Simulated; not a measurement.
Input for the program: R-wB97X-V/def2-TZVPPD on H2O (SMILES O) with ghost functions, monomers drawn apart or pushed together. Files ending in .json are basis or fitting sets from the Basis Set Exchange.

Input:
```yaml
crystal:
  periodic: [false, false, false]
  atoms:
    - {symbol: O, position_ang: [0.46462237, 0.31230193, 0.34750096]}
    - {symbol: H, position_ang: [0.07303512, -0.46952391, -0.05624283]}
    - {symbol: H, position_ang: [-0.11752488, 1.04178970, 0.10951450]}
basis:
  gaussian:
    orbitals: def2-TZVPPD.json
    ghost_atoms:
      - {symbol: Si, position_ang: [-0.29245355, -0.16851441, 3.83669310]}
      - {symbol: H, position_ang: [-0.68094439, -1.38337526, 3.08614339]}
      - {symbol: H, position_ang: [-0.65471996, -0.37335285, 5.26200845]}
      - {symbol: H, position_ang: [-1.04749631, 1.00183129, 3.33610010]}
      - {symbol: H, position_ang: [1.16200076, 0.06506545, 3.74282202]}
hamiltonian:
  xc: {name: wB97X-V}
scf: {lower_state_search: off}
```

Question: What total energy does the run end on?

Answer: -76.4371 hartree.
